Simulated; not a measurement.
# Nudged elastic band run: C₃H₄ClN

Input file:

```yaml
crystal:
  periodic: [false, false, false]
  atoms:
    - { symbol: Cl, position_ang: [-1.122929, -2.481675, -0.820395] }
    - { symbol: C, position_ang: [-0.221377, -0.985571, -0.424848] }
    - { symbol: "N", position_ang: [1.018163, -0.668909, -0.818863] }
    - { symbol: C, position_ang: [0.826138, 0.67521, -0.008165] }
    - { symbol: C, position_ang: [-0.623262, 0.227917, 0.412962] }
    - { symbol: H, position_ang: [0.875456, 1.555251, -0.673456] }
    - { symbol: H, position_ang: [1.556261, 0.755435, 0.816478] }
    - { symbol: H, position_ang: [-1.449131, 0.837812, 0.00959] }
    - { symbol: H, position_ang: [-0.770818, 0.038331, 1.489496] }
magnetization:
  spin_polarized: true
basis:
  gaussian: { orbitals: STO-3G }
hamiltonian:
  xc: r2scan
  dispersion: d4
neb:
  order_check: false
  images: 5
  f_tol: 0.05
  max_iterations: 60
  final_atoms:
    - { symbol: Cl, position_ang: [-1.47007879, -2.31231215, -0.6051811] }
    - { symbol: C, position_ang: [-0.5196335, -0.87044423, -0.16438039] }
    - { symbol: "N", position_ang: [0.49643619, -0.21492086, -1.03849818] }
    - { symbol: C, position_ang: [0.63473591, 0.7723338, 0.1777087] }
    - { symbol: C, position_ang: [-0.33998634, -0.12618642, 0.9519889] }
    - { symbol: H, position_ang: [0.27065939, 1.78898595, -0.06443154] }
    - { symbol: H, position_ang: [1.67704325, 0.80807595, 0.54837074] }
    - { symbol: H, position_ang: [-0.02117334, 0.29843595, -1.8228944] }
    - { symbol: H, position_ang: [-0.63950176, -0.190167, 2.00011627] }
  initial_path:
    images:
      - { positions_ang: [[-1.122929, -2.481675, -0.820395], [-0.221377, -0.985571, -0.424848], [1.018163, -0.668909, -0.818863], [0.826138, 0.67521, -0.008165], [-0.623262, 0.227917, 0.412962], [0.875456, 1.555251, -0.673456], [1.556261, 0.755435, 0.816478], [-1.449131, 0.837812, 0.00959], [-0.770818, 0.038331, 1.489496]] }
      - { positions_ang: [[-1.16938302, -2.41551403, -0.78214113], [-0.28824106, -0.95655732, -0.4038885], [0.9017764, -0.59723698, -0.81988055], [0.79633174, 0.69902085, 0.01005036], [-0.63679293, 0.22335756, 0.4685901], [0.7887606, 1.59955143, -0.61586929], [1.54234901, 0.75879296, 0.80401301], [-1.11434658, 0.64100474, -0.23407983], [-0.73195316, 0.00138179, 1.55600484]] }
      - { positions_ang: [[-1.21583703, -2.34935307, -0.74388726], [-0.35510512, -0.92754363, -0.38292901], [0.7853898, -0.52556495, -0.82089811], [0.76652547, 0.7228317, 0.02826572], [-0.65032385, 0.21879812, 0.5242182], [0.7020652, 1.64385185, -0.55828257], [1.52843702, 0.76215091, 0.79154801], [-0.77956217, 0.44419748, -0.47774966], [-0.69308833, -0.03556743, 1.62251368]] }
      - { positions_ang: [[-1.26229105, -2.2831921, -0.70563339], [-0.42196918, -0.89852995, -0.36196951], [0.6690032, -0.45389293, -0.82191566], [0.73671921, 0.74664255, 0.04648108], [-0.66385478, 0.21423868, 0.5798463], [0.61536981, 1.68815228, -0.50069586], [1.51452504, 0.76550887, 0.77908302], [-0.44477775, 0.24739022, -0.72141949], [-0.65422349, -0.07251664, 1.68902252]] }
      - { positions_ang: [[-1.33155363, -2.29289878, -0.67214929], [-0.45452395, -0.88916804, -0.29610647], [0.61148086, -0.37423557, -0.89410983], [0.70272477, 0.7552063, 0.09022362], [-0.55589864, 0.10076365, 0.70389383], [0.50046634, 1.72176351, -0.35527442], [1.56869777, 0.7796979, 0.70217893], [-0.30357628, 0.26440546, -1.0885778], [-0.64931624, -0.11173343, 1.79272043]] }
      - { positions_ang: [[-1.40081621, -2.30260547, -0.6386652], [-0.48707873, -0.87980613, -0.23024343], [0.55395853, -0.29457822, -0.96630401], [0.66873034, 0.76377005, 0.13396616], [-0.44794249, -0.01271138, 0.82794137], [0.38556287, 1.75537473, -0.20985298], [1.62287051, 0.79388692, 0.62527483], [-0.16237481, 0.28142071, -1.4557361], [-0.644409, -0.15095021, 1.89641835]] }
      - { positions_ang: [[-1.47007879, -2.31231215, -0.6051811], [-0.5196335, -0.87044423, -0.16438039], [0.49643619, -0.21492086, -1.03849818], [0.63473591, 0.7723338, 0.1777087], [-0.33998634, -0.12618642, 0.9519889], [0.27065939, 1.78898595, -0.06443154], [1.67704325, 0.80807595, 0.54837074], [-0.02117334, 0.29843595, -1.8228944], [-0.63950176, -0.190167, 2.00011627]] }
```

Run as:

```bash
$ dft run input.yaml --threads 1 --pin off --max-ram 2048MiB --backend cpu --events-out ev --progress --plain --runs-dir out
```

Output, in part (warnings, iteration lines, the closing report on the highest movable image, with atoms numbered from 0):

```
NEB end point (image 0): max|allowed force component| = 1.190e-2 eV/Å (the criterion of neb.relax_end_points is 1.000e-2)
NEB end point (image 6): max|allowed force component| = 1.292e-2 eV/Å (the criterion of neb.relax_end_points is 1.000e-2)
NEB iter   1: max|band force component| = 1.300e1 eV/Å  barrier→ = 9.0465 eV  barrier← = 8.1910 eV  Δτ_max = 0.1963 Å  (215 SCF iters)
NEB iter   2: max|band force component| = 3.604e0 eV/Å  barrier→ = 6.2824 eV  barrier← = 5.4268 eV  Δτ_max = 0.1828 Å  (175 SCF iters)
NEB iter   3: max|band force component| = 3.054e0 eV/Å  barrier→ = 5.8937 eV  barrier← = 5.0381 eV  Δτ_max = 0.1234 Å  (161 SCF iters)
NEB iter   4: max|band force component| = 1.431e0 eV/Å  barrier→ = 5.3800 eV  barrier← = 4.5244 eV  Δτ_max = 0.1398 Å  (172 SCF iters)
NEB iter   5: max|band force component| = 1.657e0 eV/Å  barrier→ = 5.0017 eV  barrier← = 4.1461 eV  Δτ_max = 0.0996 Å  (195 SCF iters)
NEB iter   6: max|band force component| = 2.354e0 eV/Å  barrier→ = 4.4145 eV  barrier← = 3.5589 eV  Δτ_max = 0.0505 Å  (160 SCF iters)
NEB iter   7: max|band force component| = 2.024e0 eV/Å  barrier→ = 4.1144 eV  barrier← = 3.2588 eV  Δτ_max = 0.1001 Å  (148 SCF iters)
NEB iter   8: max|band force component| = 2.030e0 eV/Å  barrier→ = 3.5699 eV  barrier← = 2.7143 eV  Δτ_max = 0.1929 Å  (156 SCF iters)
NEB iter   9: max|band force component| = 1.758e0 eV/Å  barrier→ = 4.2578 eV  barrier← = 3.4022 eV  Δτ_max = 0.1944 Å  (172 SCF iters)
NEB iter  10: max|band force component| = 2.938e0 eV/Å  barrier→ = 4.7172 eV  barrier← = 3.8616 eV  Δτ_max = 0.1190 Å  (237 SCF iters)
NEB iter  11: max|band force component| = 2.333e0 eV/Å  barrier→ = 4.5177 eV  barrier← = 3.6621 eV  Δτ_max = 0.1672 Å  (162 SCF iters)
NEB iter  12: max|band force component| = 9.708e-1 eV/Å  barrier→ = 4.2669 eV  barrier← = 3.4113 eV  Δτ_max = 0.1747 Å  (159 SCF iters)
NEB iter  13: max|band force component| = 1.908e0 eV/Å  barrier→ = 4.3237 eV  barrier← = 3.4681 eV  Δτ_max = 0.0878 Å  (159 SCF iters)
NEB iter  14: max|band force component| = 7.591e-1 eV/Å  barrier→ = 4.0861 eV  barrier← = 3.2305 eV  Δτ_max = 0.1362 Å  (158 SCF iters)
NEB iter  15: max|band force component| = 1.314e0 eV/Å  barrier→ = 3.9145 eV  barrier← = 3.0589 eV  Δτ_max = 0.0694 Å  (154 SCF iters)
NEB iter  16: max|band force component| = 1.310e0 eV/Å  barrier→ = 3.6700 eV  barrier← = 2.8144 eV  Δτ_max = 0.1376 Å  (155 SCF iters)
NEB iter  17: max|band force component| = 1.060e0 eV/Å  barrier→ = 3.5082 eV  barrier← = 2.6526 eV  Δτ_max = 0.1809 Å  (153 SCF iters)
NEB iter  18: max|band force component| = 7.185e-1 eV/Å  barrier→ = 3.2771 eV  barrier← = 2.4215 eV  Δτ_max = 0.2000 Å  (154 SCF iters)
NEB iter  19: max|band force component| = 6.987e-1 eV/Å  barrier→ = 3.5210 eV  barrier← = 2.6654 eV  Δτ_max = 0.1913 Å  (161 SCF iters)
NEB iter  20: max|band force component| = 1.708e0 eV/Å  barrier→ = 4.1475 eV  barrier← = 3.2919 eV  CI = image 2  Δτ_max = 0.1970 Å  (158 SCF iters)
NEB iter  21: max|band force component| = 2.192e0 eV/Å  barrier→ = 3.7189 eV  barrier← = 2.8633 eV  CI = image 2  Δτ_max = 0.2000 Å  (153 SCF iters)
NEB iter  22: max|band force component| = 3.227e0 eV/Å  barrier→ = 3.8705 eV  barrier← = 3.0149 eV  CI = image 2  Δτ_max = 0.1516 Å  (160 SCF iters)
NEB iter  23: max|band force component| = 3.244e0 eV/Å  barrier→ = 4.3165 eV  barrier← = 3.4609 eV  CI = image 2  Δτ_max = 0.2000 Å  (159 SCF iters)
NEB iter  24: max|band force component| = 2.151e0 eV/Å  barrier→ = 4.2558 eV  barrier← = 3.4002 eV  CI = image 2  Δτ_max = 0.1004 Å  (326 SCF iters)
NEB iter  25: max|band force component| = 1.182e0 eV/Å  barrier→ = 4.3658 eV  barrier← = 3.5102 eV  CI = image 2  Δτ_max = 0.1005 Å  (203 SCF iters)
NEB iter  26: max|band force component| = 1.958e0 eV/Å  barrier→ = 4.3430 eV  barrier← = 3.4874 eV  CI = image 2  Δτ_max = 0.1986 Å  (184 SCF iters)
NEB iter  27: max|band force component| = 2.507e0 eV/Å  barrier→ = 4.3327 eV  barrier← = 3.4771 eV  CI = image 2  Δτ_max = 0.0978 Å  (166 SCF iters)
NEB iter  28: max|band force component| = 4.278e0 eV/Å  barrier→ = 4.3732 eV  barrier← = 3.5176 eV  CI = image 5  Δτ_max = 0.1993 Å  (162 SCF iters)
NEB iter  29: max|band force component| = 4.699e0 eV/Å  barrier→ = 4.9082 eV  barrier← = 4.0526 eV  CI = image 5  Δτ_max = 0.2000 Å  (186 SCF iters)
NEB iter  30: max|band force component| = 6.761e0 eV/Å  barrier→ = 4.6228 eV  barrier← = 3.7672 eV  CI = image 5  Δτ_max = 0.2000 Å  (199 SCF iters)
NEB iter  31: max|band force component| = 2.165e0 eV/Å  barrier→ = 4.1404 eV  barrier← = 3.2848 eV  CI = image 5  Δτ_max = 0.1889 Å  (169 SCF iters)
NEB iter  32: max|band force component| = 1.649e0 eV/Å  barrier→ = 4.0334 eV  barrier← = 3.1778 eV  CI = image 5  Δτ_max = 0.2000 Å  (198 SCF iters)
NEB iter  33: max|band force component| = 6.038e-1 eV/Å  barrier→ = 4.1008 eV  barrier← = 3.2452 eV  CI = image 5  Δτ_max = 0.1990 Å  (166 SCF iters)
NEB iter  34: max|band force component| = 8.392e-1 eV/Å  barrier→ = 4.0923 eV  barrier← = 3.2367 eV  CI = image 5  Δτ_max = 0.0995 Å  (160 SCF iters)
NEB iter  35: max|band force component| = 3.881e-1 eV/Å  barrier→ = 4.0838 eV  barrier← = 3.2282 eV  CI = image 5  Δτ_max = 0.2000 Å  (158 SCF iters)
NEB iter  36: max|band force component| = 5.877e-1 eV/Å  barrier→ = 4.0808 eV  barrier← = 3.2252 eV  CI = image 5  Δτ_max = 0.0996 Å  (162 SCF iters)
NEB iter  37: max|band force component| = 4.349e-1 eV/Å  barrier→ = 4.0780 eV  barrier← = 3.2224 eV  CI = image 5  Δτ_max = 0.1001 Å  (157 SCF iters)
NEB iter  38: max|band force component| = 3.750e-1 eV/Å  barrier→ = 4.0773 eV  barrier← = 3.2217 eV  CI = image 5  Δτ_max = 0.1005 Å  (158 SCF iters)
NEB iter  39: max|band force component| = 2.053e-1 eV/Å  barrier→ = 4.0772 eV  barrier← = 3.2216 eV  CI = image 5  Δτ_max = 0.1693 Å  (147 SCF iters)
NEB iter  40: max|band force component| = 3.266e-1 eV/Å  barrier→ = 4.0772 eV  barrier← = 3.2216 eV  CI = image 5  Δτ_max = 0.0332 Å  (155 SCF iters)
NEB iter  41: max|band force component| = 2.153e-1 eV/Å  barrier→ = 4.0772 eV  barrier← = 3.2216 eV  CI = image 5  Δτ_max = 0.0074 Å  (147 SCF iters)
NEB iter  42: max|band force component| = 5.552e-2 eV/Å  barrier→ = 4.0772 eV  barrier← = 3.2216 eV  CI = image 5  Δτ_max = 0.0022 Å  (125 SCF iters)
NEB iter  43: max|band force component| = 1.475e-2 eV/Å  barrier→ = 4.0772 eV  barrier← = 3.2216 eV  CI = image 5  Δτ_max = 0.0000 Å  (404 SCF iters)
Total energy: -16986.79224042 eV, -624.2531007742 hartree
Atom 0 at    -1.232203    -2.406481    -0.648498 Å, force     0.000056     0.000728     0.000044 eV/Å
Atom 1 at    -0.495207    -0.786916    -0.355986 Å, force     0.000124    -0.000170     0.002272 eV/Å
Atom 2 at     0.738974    -0.147004    -1.124103 Å, force     0.001549    -0.000791    -0.000880 eV/Å
Atom 3 at     0.747503     0.779906     0.165540 Å, force    -0.002763    -0.000586    -0.000108 eV/Å
Atom 4 at    -0.376611    -0.003596     0.830968 Å, force     0.000899    -0.000514    -0.000436 eV/Å
Atom 5 at     0.601854     1.855435    -0.046138 Å, force     0.000204     0.000303     0.000176 eV/Å
Atom 6 at     1.729703     0.614641     0.651693 Å, force     0.000009    -0.000016    -0.000292 eV/Å
Atom 7 at    -0.726687    -0.002804    -1.280055 Å, force    -0.000051     0.001164    -0.000745 eV/Å
Atom 8 at    -0.898824     0.050620     1.789377 Å, force    -0.000026    -0.000117    -0.000031 eV/Å
Dipole moment:    -0.009417     0.506997     0.287761 e Å
```

The run converged. The profile has 2 maxima (images 3, 5) with wells between them (image 4): this band takes more than one step, which may be the mechanism or a detour left from its start path. Neighbouring images differ by up to 3.2 eV, so the band resolves the path poorly. A vibrational analysis at the climbing image gives one clearly imaginary mode, 2192i cm⁻¹: a first-order saddle point. Limits of this set-up: minimal basis.

Final band (atoms are numbered from 1 in the order of the input):

```
image  path coordinate (Å)  energy (eV)  C5–H8 (Å)  N3–H8 (Å)
    0                 0.00         0.00       1.10       3.01
    1                 1.50         2.07       1.17       2.41
    2                 3.00         2.48       2.29       2.27
    3                 4.50         2.49       2.27       2.25
    4                 6.01         1.25       2.28       2.29
    5                 7.51         4.08       2.14       1.48
    6                 8.70         0.86       2.83       1.07
```

The run took 8.8 min on 1 CPU thread of a shared host.
